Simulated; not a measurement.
Input file for the program: R-CCSD(T)/aug-cc-pV(T+d)Z on PH3 (SMILES P) with ghost functions, monomers drawn apart or pushed together. Files ending in .json are basis or fitting sets from the Basis Set Exchange.

Input:
```yaml
crystal:
  periodic: [false, false, false]
  atoms:
    - {symbol: P, position_ang: [0.03529882, 0.10130624, 3.21901464]}
    - {symbol: H, position_ang: [1.13042184, 0.62612985, 2.48569768]}
    - {symbol: H, position_ang: [0.02691357, -1.11732892, 2.49282421]}
    - {symbol: H, position_ang: [-0.92829510, 0.70768159, 2.37279648]}
basis:
  gaussian:
    orbitals: aug-cc-pV_T+d_Z.json
    ghost_atoms:
      - {symbol: N, position_ang: [0.64685212, -0.21103397, -0.51132429]}
      - {symbol: N, position_ang: [-0.33486306, 0.26386645, -0.48760990]}
magnetization: {spin_polarized: false}
correlation: {method: ccsd_t, electrons: outside_noble_gas}
scf: {lower_state_search: off}
```

Give the final energy of this run.

-342.6992 hartree (reference determinant -342.4904, T1 diagnostic 0.014).

How many basis functions does it have, and what does it roughly cost on one machine?

216 functions; about 30 core-seconds (a rough figure).
